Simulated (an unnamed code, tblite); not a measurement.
Cost and result up the ladder for [AlMeH3]- (CH6Al⁻) (8 atoms). Charge -1, multiplicity 1. Geometry: B3LYP-D4/def2-TZVPD.

Cartesian coordinates in Å:
```
Al 0.725 0.311 -0.547
C -0.807 -0.347 0.609
H -1.221 -1.293 0.237
H -1.633 0.376 0.640
H -0.490 -0.519 1.646
H 1.291 1.737 0.046
H 0.197 0.534 -2.088
H 1.937 -0.800 -0.542
```

The unnamed code on 4 threads of Arm Neoverse V1 on a shared host; xTB runs through tblite. Times are rough, summed over both states, and most runs start from the orbitals of an earlier one. PBE0-D4/def2-TZVPD serves as the yardstick here, not as an exact answer. The other state is a doublet.

The xTB rows come from tblite. HOMO above LUMO, or a gap near zero within one spin, warns that the state may not be the lowest or that an electron is smeared out.

Raw xTB energies of ions are shifted by several eV.

| level | functions | vertical IE (eV) | difference from PBE0-D4/def2-TZVPD (eV) | remarks |
| --- | --- | --- | --- | --- |
| GFN2-xTB | 19 | 7.88 | 3.61 | – |
| PBE-D4/def2-TZVPD | 134 | 3.95 | -0.32 | gap within one spin near zero (doublet) |
| PBE0-D4/def2-TZVPD | 134 | 4.27 | 0.00 | – |
| GFN1-xTB | 25 | 8.62 | 4.35 | – |
| r2SCAN-D4/def2-TZVPD (with forces) | 134 | 4.06 | -0.21 | – |

Q: Estimate how long each takes.

A: PBE-D4/def2-TZVPD 2 s; PBE0-D4/def2-TZVPD 2.4 s; r2SCAN-D4/def2-TZVPD (with forces) 4.5 s. On shared hardware such times vary by a factor of up to 3.
